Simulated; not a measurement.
hcp Zn was calculated with HSE06 (PAW).

The geometry comes from r²SCAN and was not relaxed again with HSE06, which leaves forces of up to 0.33 eV/Å on the slab's atoms. The unreconstructed slab of the (11-20) face has 16 atoms, two equal faces of 22.225 Å² each and an energy of -53100.1788 eV. A bulk cell of 4 atoms with the same orientation and in-plane k mesh has -13275.7464 eV. Energies are extrapolated to zero smearing.

Run with plane-wave cutoff 500 eV, 6×6×1 k mesh (along the axes of the cell as run), Fermi–Dirac smearing 0.1 eV, scalar-relativistic PAW data made under PBE.

Worked out: γ = (E_slab − N E_bulk per atom)/2A = [-53100.1788 − 16 × (-13275.7464/4)]/(2 × 22.225) = 0.0631 eV/Å². With 16.022 J/m² per eV/Å² this is 1.01 J/m², or 1.40 eV per surface cell and face.

Note: exact exchange on metals is sensitive to the k mesh and can open a false gap; the run warned that the count of filled bands differs between k points; the run warned that its SCF threshold was loose for the stress; the run warned that its exchange threshold was loose for the stress.
